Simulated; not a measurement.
The input, for the program:

```yaml
crystal:
  periodic: [false, false, false]
  atoms:
    - {symbol: N, position_ang: [0.000000, 0.000000, 0.264567]}
    - {symbol: Mg, position_ang: [0.000000, 0.000000, -1.617133]}
    - {symbol: H, position_ang: [0.000000, 0.000000, 1.352567]}
basis:
  gaussian: {orbitals: STO-3G}
magnetization: {spin_polarized: false, initial_magnetization: 2}
correlation: {active_space: {window: {electrons: 4, orbitals: 7}, fixed_orbitals: true}}
```

```sh
$ dft run in.yaml --threads 1 --pin off --events-out ev --progress --plain --max-ram 2393MiB
```

Log:

```
160 factors; integrals over basis functions are off by at most 2.3e-4 eV
mean field evaluation 1: about -6836.3496 eV, gradient 1.7e1 eV
mean field evaluation 2: about -6836.5014 eV, gradient 1.7e1 eV
mean field evaluation 4: about -6838.1398 eV, gradient 1.2e0 eV
mean field evaluation 8: about -6838.1574 eV, gradient 4.0e-3 eV
mean field evaluation 16: about -6838.1572 eV, gradient 5.9e-2 eV
mean field evaluation 32: about -6835.2360 eV, gradient 1.6e0 eV
mean field -6838.15737702 eV, -251.2976485359 hartree, gradient 1.2e-6 eV, S^2 2.000000; 5 other end points of the search recorded, 0 dependent functions left out
reference -6838.15737702 eV, -251.2976485359 hartree; 11, 9 occupied and 4, 6 virtual orbitals, 160 factors
state -6838.25415450 eV, -251.3012050426 hartree
Total energy: -6838.25415450 eV, -251.3012050426 hartree
```

Ran on 1 thread of Arm Neoverse V1, shared host: 0.12 s wall, 0.06 GiB peak host memory.
